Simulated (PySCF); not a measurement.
**Spin-orbit coupling and the first ionisation energy along the noble gases**

Two-component X2C-1e calculated with PySCF 2.14: MP2 on generalised Hartree-Fock spinors (GMP2), with spin-orbit coupling off and on (screened by Boettger's factors); no Breit or QED terms. Values in eV; the references (NIST) lie between the lowest levels. Elements whose determinants are no pure J levels are left out.

```csv
element,configurations,spin-free,with spin-orbit,shift,reference
"Ne (x2c-TZVPall-2c, 1s2 frozen)",[Ne] → [He] 2s2 2p5,21.524,21.489,-0.035,21.565
"Ar (x2c-TZVPall-2c, [Ne] frozen)",[Ar] → [Ne] 3s2 3p5,15.667,15.605,-0.062,15.760
"Kr (x2c-TZVPall-2c, [Ne] frozen)",[Kr] → [Ar] 3d10 4s2 4p5,14.060,13.840,-0.220,14.000
"Rn (x2c-TZVPall-2c, [Kr] 4d10 4f14 frozen)",[Rn] → [Xe] 4f14 5d10 6s2 6p5,11.630,10.575,-1.054,10.748
```

Problem. Estimate the missing row, Xe (x2c-TZVPall-2c, [Ar] 3d10 frozen).

Solution. The calculation gives spin-free 12.421; with spin-orbit 12.001; shift -0.420. The reference value is 12.130.

The largest shift is at Rn, -1.054 eV, where spin-orbit coupling lowers the species with fewer electrons by more than the one with more (starting occupations closed and 6p1/2^2 6p3/2^3).

What remains against the references is mostly the basis and correlation beyond MP2.
